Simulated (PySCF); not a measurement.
C₄H₆O (charge +1 and doublet state).
Geometry (PBE0-D3(BJ)/def2-SVP, Å), atoms numbered from 1 in this order:
```xyz
11
C4H6O angstrom
C      2.5297    0.2210    0.4747
C      1.3985   -0.2452    0.3277
C      0.0963   -0.7350    0.1528
C     -0.9912    0.5692   -0.0583
O     -2.2256    0.0636   -0.1288
H      3.5320    0.6063    0.6089
H     -0.3061   -1.2482    1.0391
H     -0.0174   -1.3255   -0.7695
H     -0.6350    1.0918   -0.9589
H     -0.8707    1.1453    0.8690
H     -2.4996   -0.1380   -1.0387
```

The hyperfine couplings belong to this conformer and change with its torsions.

Identity: `[CH+]=[C]CCO` [radical] (charge +1).

Theory: UKS B3LYP, IGLO-III on C O, pcH-1 on H, non-relativistic, mean-field spin-orbit, GIAO (PySCF 2.14.0). The structure is a single PBE0-D3(BJ)/def2-SVP conformer in the gas phase; no vibrational or solvent corrections. The SCF solution wasn't tested for stability.

Computed for the main isotopes (class means, splittings of 0.05 mT or more): g = 2.0057; H6 1H -36.8 MHz (1.31 mT); H9/H10 1H +33.5 MHz (1.19 mT); H11 1H -17.9 MHz (0.64 mT); H7/H8 1H +17.4 MHz (0.62 mT); 36 first-order lines, 5.58 mT wide. Two of these splittings differ by less than 0.03 mT, so with lines wider than that fewer lines would be seen.

(1) What changes when 1H at H7/H8 is replaced by 2H at both sites?

(2) Give position and intensity of the satellites from 13C at C1.

(3) Where do the 13C satellites of C2 appear, and how strong are they?

(4) Give position and intensity of the satellites from 17O at O5.

## Answers

(1) At a fixed geometry a is proportional to g_N: 0.85744/5.58569 = 0.1535, so a goes from +17.4 to +2.7 MHz (0.095 mT). The spin goes from 1/2 to 1, so the 1:2:1 triplet becomes a 1:2:3:2:1 quintet. The spectrum then has 60 first-order lines over 4.72 mT.

(2) a = +25.7 MHz, or 0.92 mT in magnitude, and I = 1/2, so to first order each main line has two satellites, at ±0.46 mT. The isotope's abundance is about 1.07 %, shared among 2 lines, so each has 0.54 % of the main line's intensity.

(3) a = -21.7 MHz, or 0.77 mT in magnitude, and I = 1/2, so to first order each main line has two satellites, at ±0.39 mT. The isotope's abundance is about 1.07 %, shared among 2 lines, so each has 0.54 % of the main line's intensity.

(4) a = -19.0 MHz, or 0.68 mT in magnitude, and I = 5/2, so to first order each main line has six satellites, at ±0.34, ±1.02, ±1.70 mT. The isotope's abundance is about 0.038 %, shared among 6 lines, so each has 0.0063 % of the main line's intensity.

Nuclei that the bonding pattern makes equivalent are averaged, as if the motion that swaps them (rotation, inversion, ring flip) were fast. The 1H value of +33.5 MHz is a mean of couplings from 29.0 to 38.0 MHz in this one geometry, not an average over conformers.

The SMILES draws the unpaired electron on C2; the largest computed Mulliken spin population is on C1 (0.41 against 0.08).

The PySCF run behind this (11 atoms in its input) needed 27 s of wall time on one thread (processor not recorded).
